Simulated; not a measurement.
# AlH4PSi: vertical energies of changing the electron count from a Python script

What does it cost to change the electron count of AlH4PSi? The task is vertical energies of changing the electron count, for AlH4PSi. SMILES: [AlH]1[SiH2][PH]1.

Program: an electronic-structure code, driven from Python. Level of theory: PBE/aug-cc-pVDZ. These are calculated values, not measurements.

### 1 Starting point

Bond lengths: Al1–Si2 2.352 Å, Al1–P3 2.269 Å, Si2–P3 2.176 Å, Al1–H4 1.577 Å, Si2–H5 1.483 Å, Si2–H6 1.478 Å, P3–H7 1.473 Å. Angles: Al1–Si2–P3 60.0°, Al1–Si2–H5 115.1°, Al1–Si2–H6 115.2°, P3–Si2–H5 114.2°, P3–Si2–H6 115.3°, H5–Si2–H6 121.7°, Si2–Al1–P3 56.1°, Si2–Al1–H4 148.9°, P3–Al1–H4 154.7°, Al1–P3–Si2 63.9°, Al1–P3–H7 93.4°, Si2–P3–H7 95.0°.

The script reads alh4psi.xyz:

```xyz
7

Al   -1.16520   -0.59990   -0.52140
Si    0.35710    0.89820    0.46400
P     0.60890   -1.24530    0.73800
H    -2.40410   -0.83980   -1.46650
H     1.33130    1.51090   -0.47130
H    -0.15360    1.62890    1.64290
H     1.48690   -1.42090   -0.43140
```

### 2 The code

Input file ip.py:

```python
from dataclasses import dataclass

import dft as az


@dataclass
class RunConfig:
    basis_set: str = "aug-cc-pVDZ"
    functional: str = "pbe"


cfg = RunConfig()


def total_energy(molecule, charge=0, unpaired=0):
    calc = (
        molecule.calculation()
        .basis(gaussian=cfg.basis_set)
        .functional(cfg.functional)
    )
    if charge:
        calc = calc.charge(charge)
    if unpaired:
        calc = calc.spin("collinear", total=unpaired)
    report = calc.run(threads=1, backend="cpu").report
    if report["published_state_doubts"]:
        print("  doubts:", report["published_state_doubts"])
    return report["free_energy_ev"]

mol = az.Crystal.molecule_from_extxyz("alh4psi.xyz")

parent = total_energy(mol, 0, 0)
cation = total_energy(mol, 1, 1)
print(f"E(N)   = {parent:.5f} eV")
print(f"E(N-1) = {cation:.5f} eV  (1 unpaired)")
print(f"vertical ionisation energy {cation - parent:.3f} eV")
anion = total_energy(mol, -1, 1)
print(f"E(N+1) = {anion:.5f} eV  (1 unpaired)")
print(f"vertical electron affinity {parent - anion:.3f} eV" + ("" if anion < parent else " (unbound in this basis)"))
print(f"fundamental gap IP - EA = {cation + anion - 2 * parent:.3f} eV")
```

### 3 What the engine is handed

The package turns the script's settings into the engine's input (first run):

```yaml
crystal:
  periodic: [false, false, false]
  atoms:
    - { symbol: Al, position_ang: [-1.1652, -0.5999, -0.5214] }
    - { symbol: Si, position_ang: [0.3571, 0.8982, 0.464] }
    - { symbol: P, position_ang: [0.6089, -1.2453, 0.738] }
    - { symbol: H, position_ang: [-2.4041, -0.8398, -1.4665] }
    - { symbol: H, position_ang: [1.3313, 1.5109, -0.4713] }
    - { symbol: H, position_ang: [-0.1536, 1.6289, 1.6429] }
    - { symbol: H, position_ang: [1.4869, -1.4209, -0.4314] }
basis:
  gaussian:
    orbitals: aug-cc-pVDZ
hamiltonian:
  xc: pbe
```

### 4 Launch

Launch:

```sh
$ python ip.py
```

Log:

```text
E(N)   = -23814.90153 eV
E(N-1) = -23807.52309 eV  (1 unpaired)
vertical ionisation energy 7.378 eV
E(N+1) = -23815.64095 eV  (1 unpaired)
vertical electron affinity 0.739 eV
fundamental gap IP - EA = 6.639 eV
```

It took 19 s on 1 thread of Arm Neoverse V2, shared host; peak memory 0.32 GiB.

### 5 What changed from run to run

The engine's inputs for the other runs:

Run 2, against run 1:

```diff
@@ -15,0 +16,4 @@
+magnetization:
+  spin_polarized: true
+  initial_magnetization: 1.0
+total_charge: 1.0
```

Run 3, against run 1:

```diff
@@ -15,0 +16,4 @@
+magnetization:
+  spin_polarized: true
+  initial_magnetization: 1.0
+total_charge: -1.0
```

### 6 The runs side by side

One row for each of the 3 runs:

```csv
run,system,unpaired or total moment,energy (eV),<S²>,SCF cycles,CPU time (s)
1,AlH4PSi,not set,-23814.9015,0.00,15,3.2
2,"AlH4PSi, charge +1",1,-23807.5231,0.75,17,5.2
3,"AlH4PSi, charge -1",1,-23815.6410,0.76,42,10
```

Totals carry meaning only in balanced differences at one level of theory.

### 7 What came out

| quantity | value |
| --- | --- |
| vertical ionisation energy | 7.378 eV |
| vertical electron affinity | 0.739 eV |
| runs compared | 3 |

What this shows: The ionisation energy is a difference of two total energies at the neutral geometry. The anion lies below the neutral molecule at this geometry. At this unrelaxed geometry removing an electron costs 7.38 eV and adding one releases 0.74 eV. The geometry is a force-field or estimated start, not a minimum of this method, and the basis set is short of its limit. All parts are taken at fixed geometry, without zero-point energy. At an unrelaxed start these energies can be a whole eV from those at the minimum, and a small affinity can change sign.
